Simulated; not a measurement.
## Molecular dynamics of ClFH4Si

Input:

```yaml
crystal:
  periodic: [false, false, false]
  atoms:
    - { symbol: Si, position_ang: [-0.48, -0.0939, 0.2426] }
    - { symbol: H, position_ang: [1.3799, -0.3424, 0.215] }
    - { symbol: H, position_ang: [-0.5623, -1.2876, 1.0636] }
    - { symbol: H, position_ang: [-1.7283, -0.0093, -0.5066] }
    - { symbol: Cl, position_ang: [-0.3159, 1.6346, 1.2343] }
    - { symbol: H, position_ang: [1.2877, -0.0998, -0.7299] }
    - { symbol: F, position_ang: [0.4188, 0.1985, -1.519] }
magnetization:
  spin_polarized: true
basis:
  gaussian: { orbitals: "6-31G*" }
hamiltonian:
  xc: pbe0
md:
  timestep: 0.5
  n_steps: 150
  ensemble: nve
  temperature: 300.0
  initial_velocities: maxwell_boltzmann
  seed: 364616
```

Launched with:

```bash
$ dft run input.yaml --threads 1 --pin off --max-ram 2048MiB --backend cpu --events-out ev --progress --plain --runs-dir out
```

It starts from a rough guess of a transition structure, not a stationary point.

Output, in part (one step line in 3, the closing report, with atoms numbered from 0):

```
md step     0: t =     0.00 fs  T =   300.0 K  F+E_penalty+E_count = -23170.25415076 eV  E_kin = 0.193890 eV  conserved = -23170.06026076 eV  (25 SCF iters)
md step     3: t =     1.50 fs  T =   266.9 K  F+E_penalty+E_count = -23170.23271322 eV  E_kin = 0.172473 eV  conserved = -23170.06024019 eV  (25 SCF iters)
md step     6: t =     3.00 fs  T =   236.3 K  F+E_penalty+E_count = -23170.21288350 eV  E_kin = 0.152694 eV  conserved = -23170.06018969 eV  (25 SCF iters)
md step     9: t =     4.50 fs  T =   220.8 K  F+E_penalty+E_count = -23170.20274705 eV  E_kin = 0.142711 eV  conserved = -23170.06003624 eV  (27 SCF iters)
md step    12: t =     6.00 fs  T =   253.9 K  F+E_penalty+E_count = -23170.22394076 eV  E_kin = 0.164094 eV  conserved = -23170.05984703 eV  (27 SCF iters)
md step    15: t =     7.50 fs  T =   374.9 K  F+E_penalty+E_count = -23170.30208851 eV  E_kin = 0.242296 eV  conserved = -23170.05979257 eV  (27 SCF iters)
md step    18: t =     9.00 fs  T =   596.3 K  F+E_penalty+E_count = -23170.44527932 eV  E_kin = 0.385393 eV  conserved = -23170.05988591 eV  (27 SCF iters)
md step    21: t =    10.50 fs  T =   899.8 K  F+E_penalty+E_count = -23170.64154306 eV  E_kin = 0.581511 eV  conserved = -23170.06003241 eV  (26 SCF iters)
md step    24: t =    12.00 fs  T =  1254.6 K  F+E_penalty+E_count = -23170.87100205 eV  E_kin = 0.810829 eV  conserved = -23170.06017338 eV  (26 SCF iters)
md step    27: t =    13.50 fs  T =  1635.2 K  F+E_penalty+E_count = -23171.11696959 eV  E_kin = 1.056835 eV  conserved = -23170.06013457 eV  (26 SCF iters)
md step    30: t =    15.00 fs  T =  2049.5 K  F+E_penalty+E_count = -23171.38460084 eV  E_kin = 1.324577 eV  conserved = -23170.06002433 eV  (26 SCF iters)
md step    33: t =    16.50 fs  T =  2513.4 K  F+E_penalty+E_count = -23171.68456488 eV  E_kin = 1.624380 eV  conserved = -23170.06018459 eV  (26 SCF iters)
md step    36: t =    18.00 fs  T =  3001.6 K  F+E_penalty+E_count = -23172.00031213 eV  E_kin = 1.939957 eV  conserved = -23170.06035472 eV  (26 SCF iters)
md step    39: t =    19.50 fs  T =  3480.7 K  F+E_penalty+E_count = -23172.31019068 eV  E_kin = 2.249549 eV  conserved = -23170.06064134 eV  (26 SCF iters)
md step    42: t =    21.00 fs  T =  3898.8 K  F+E_penalty+E_count = -23172.58080917 eV  E_kin = 2.519770 eV  conserved = -23170.06103959 eV  (26 SCF iters)
md step    45: t =    22.50 fs  T =  4183.3 K  F+E_penalty+E_count = -23172.76531762 eV  E_kin = 2.703673 eV  conserved = -23170.06164450 eV  (26 SCF iters)
md step    48: t =    24.00 fs  T =  4227.2 K  F+E_penalty+E_count = -23172.79446329 eV  E_kin = 2.732025 eV  conserved = -23170.06243841 eV  (26 SCF iters)
md step    51: t =    25.50 fs  T =  3913.7 K  F+E_penalty+E_count = -23172.59192598 eV  E_kin = 2.529423 eV  conserved = -23170.06250324 eV  (26 SCF iters)
md step    54: t =    27.00 fs  T =  3281.3 K  F+E_penalty+E_count = -23172.18199699 eV  E_kin = 2.120685 eV  conserved = -23170.06131160 eV  (26 SCF iters)
md step    57: t =    28.50 fs  T =  2621.1 K  F+E_penalty+E_count = -23171.75319341 eV  E_kin = 1.693991 eV  conserved = -23170.05920256 eV  (24 SCF iters)
md step    60: t =    30.00 fs  T =  2368.1 K  F+E_penalty+E_count = -23171.58876450 eV  E_kin = 1.530506 eV  conserved = -23170.05825858 eV  (26 SCF iters)
md step    63: t =    31.50 fs  T =  2706.1 K  F+E_penalty+E_count = -23171.80858158 eV  E_kin = 1.748958 eV  conserved = -23170.05962328 eV  (25 SCF iters)
md step    66: t =    33.00 fs  T =  3370.3 K  F+E_penalty+E_count = -23172.23965189 eV  E_kin = 2.178226 eV  conserved = -23170.06142586 eV  (26 SCF iters)
md step    69: t =    34.50 fs  T =  3970.2 K  F+E_penalty+E_count = -23172.62819591 eV  E_kin = 2.565958 eV  conserved = -23170.06223817 eV  (27 SCF iters)
md step    72: t =    36.00 fs  T =  4288.6 K  F+E_penalty+E_count = -23172.83371991 eV  E_kin = 2.771743 eV  conserved = -23170.06197735 eV  (26 SCF iters)
md step    75: t =    37.50 fs  T =  4325.0 K  F+E_penalty+E_count = -23172.85663800 eV  E_kin = 2.795252 eV  conserved = -23170.06138623 eV  (27 SCF iters)
md step    78: t =    39.00 fs  T =  4164.4 K  F+E_penalty+E_count = -23172.75246522 eV  E_kin = 2.691440 eV  conserved = -23170.06102567 eV  (27 SCF iters)
md step    81: t =    40.50 fs  T =  3874.0 K  F+E_penalty+E_count = -23172.56442049 eV  E_kin = 2.503798 eV  conserved = -23170.06062284 eV  (27 SCF iters)
md step    84: t =    42.00 fs  T =  3528.7 K  F+E_penalty+E_count = -23172.34088884 eV  E_kin = 2.280591 eV  conserved = -23170.06029758 eV  (24 SCF iters)
md step    87: t =    43.50 fs  T =  3192.0 K  F+E_penalty+E_count = -23172.12305913 eV  E_kin = 2.062979 eV  conserved = -23170.06008052 eV  (25 SCF iters)
md step    90: t =    45.00 fs  T =  2905.0 K  F+E_penalty+E_count = -23171.93755401 eV  E_kin = 1.877512 eV  conserved = -23170.06004158 eV  (25 SCF iters)
md step    93: t =    46.50 fs  T =  2675.6 K  F+E_penalty+E_count = -23171.78936670 eV  E_kin = 1.729258 eV  conserved = -23170.06010857 eV  (25 SCF iters)
md step    96: t =    48.00 fs  T =  2498.3 K  F+E_penalty+E_count = -23171.67464667 eV  E_kin = 1.614681 eV  conserved = -23170.05996572 eV  (25 SCF iters)
md step    99: t =    49.50 fs  T =  2399.7 K  F+E_penalty+E_count = -23171.61080634 eV  E_kin = 1.550918 eV  conserved = -23170.05988799 eV  (25 SCF iters)
md step   102: t =    51.00 fs  T =  2398.8 K  F+E_penalty+E_count = -23171.61014478 eV  E_kin = 1.550315 eV  conserved = -23170.05982964 eV  (26 SCF iters)
md step   105: t =    52.50 fs  T =  2504.6 K  F+E_penalty+E_count = -23171.67859738 eV  E_kin = 1.618696 eV  conserved = -23170.05990120 eV  (26 SCF iters)
md step   108: t =    54.00 fs  T =  2699.1 K  F+E_penalty+E_count = -23171.80455817 eV  E_kin = 1.744424 eV  conserved = -23170.06013424 eV  (25 SCF iters)
md step   111: t =    55.50 fs  T =  2943.1 K  F+E_penalty+E_count = -23171.96221463 eV  E_kin = 1.902105 eV  conserved = -23170.06010962 eV  (25 SCF iters)
md step   114: t =    57.00 fs  T =  3237.6 K  F+E_penalty+E_count = -23172.15253907 eV  E_kin = 2.092437 eV  conserved = -23170.06010192 eV  (25 SCF iters)
md step   117: t =    58.50 fs  T =  3582.7 K  F+E_penalty+E_count = -23172.37578661 eV  E_kin = 2.315524 eV  conserved = -23170.06026236 eV  (25 SCF iters)
md step   120: t =    60.00 fs  T =  3943.9 K  F+E_penalty+E_count = -23172.60960689 eV  E_kin = 2.548943 eV  conserved = -23170.06066358 eV  (27 SCF iters)
md step   123: t =    61.50 fs  T =  4240.2 K  F+E_penalty+E_count = -23172.80169970 eV  E_kin = 2.740467 eV  conserved = -23170.06123235 eV  (27 SCF iters)
md step   126: t =    63.00 fs  T =  4369.2 K  F+E_penalty+E_count = -23172.88549228 eV  E_kin = 2.823832 eV  conserved = -23170.06166004 eV  (27 SCF iters)
md step   129: t =    64.50 fs  T =  4257.4 K  F+E_penalty+E_count = -23172.81361619 eV  E_kin = 2.751564 eV  conserved = -23170.06205255 eV  (27 SCF iters)
md step   132: t =    66.00 fs  T =  3862.5 K  F+E_penalty+E_count = -23172.55820837 eV  E_kin = 2.496322 eV  conserved = -23170.06188644 eV  (27 SCF iters)
md step   135: t =    67.50 fs  T =  3263.4 K  F+E_penalty+E_count = -23172.16995744 eV  E_kin = 2.109129 eV  conserved = -23170.06082882 eV  (27 SCF iters)
md step   138: t =    69.00 fs  T =  2712.2 K  F+E_penalty+E_count = -23171.81221785 eV  E_kin = 1.752876 eV  conserved = -23170.05934170 eV  (24 SCF iters)
md step   141: t =    70.50 fs  T =  2526.0 K  F+E_penalty+E_count = -23171.69122774 eV  E_kin = 1.632569 eV  conserved = -23170.05865880 eV  (28 SCF iters)
md step   144: t =    72.00 fs  T =  2834.9 K  F+E_penalty+E_count = -23171.89199454 eV  E_kin = 1.832210 eV  conserved = -23170.05978426 eV  (29 SCF iters)
md step   147: t =    73.50 fs  T =  3413.5 K  F+E_penalty+E_count = -23172.26751996 eV  E_kin = 2.206152 eV  conserved = -23170.06136790 eV  (31 SCF iters)
md step   150: t =    75.00 fs  T =  3919.8 K  F+E_penalty+E_count = -23172.59543906 eV  E_kin = 2.533372 eV  conserved = -23170.06206724 eV  (26 SCF iters)
Total energy: -23172.59546988 eV, -851.5771765687 hartree
Atom 0 at    -0.677517    -0.049524    -0.074353 Å, force    -0.388130     0.197761     3.664183 eV/Å
Atom 1 at     6.936429    -0.943716     3.383861 Å, force    -0.042823     0.123174    -0.178054 eV/Å
Atom 2 at    -0.010348    -1.344190     0.221559 Å, force    -0.306373     0.101251     0.888616 eV/Å
Atom 3 at    -2.106532    -0.077897    -0.271697 Å, force    -0.793596    -0.078499     0.189088 eV/Å
Atom 4 at    -0.261939     1.634729     1.210984 Å, force    -0.304646    -1.497853    -0.748540 eV/Å
Atom 5 at     7.078979    -1.354870     3.979318 Å, force     0.042787    -0.123170     0.178053 eV/Å
Atom 6 at    -0.001201     0.237795    -1.392724 Å, force     1.792781     1.277337    -3.993345 eV/Å
Dipole moment:    -0.205333    -0.373627    -0.041795 e Å
```

All steps were run. The conserved energy stayed within 0.34 meV per atom of its start (net change -0.26 meV per atom), so the integration is sound. The system heated up, since it started high on the potential surface and ran downhill. A run of 0.075 ps of so small a system gives no equilibrium averages. The orbitals stay closed-shell, which can raise the energy where a bond breaks towards radicals; this wasn't checked here.

The step under study would form Si1–F7, H2–H6 and break Si1–H2, H6–F7. These pairs go: Si1–F7 2.00 → 1.51 Å, H2–H6 0.98 → 0.74 Å, Si1–H2 1.88 → 8.41 Å, H6–F7 1.21 → 9.03 Å. In the last frame they stand as after the step (other bonds may differ from the relaxed reactants and products). It ends as ClFH2Si + H2. Pairs count as bonded within 1.25 times the sum of covalent radii (0.12 Å more for H–H).

Last frame:

```xyz
7
Properties=species:S:1:pos:R:3
Si -0.677 -0.050 -0.074
H 6.936 -0.944 3.384
H -0.010 -1.344 0.222
H -2.107 -0.078 -0.272
Cl -0.262 1.635 1.211
H 7.079 -1.355 3.979
F -0.001 0.238 -1.393
```

Time of the run: 7.6 min on 1 thread of Arm Neoverse V1, with other jobs on the host, peak memory 0.14 GiB.
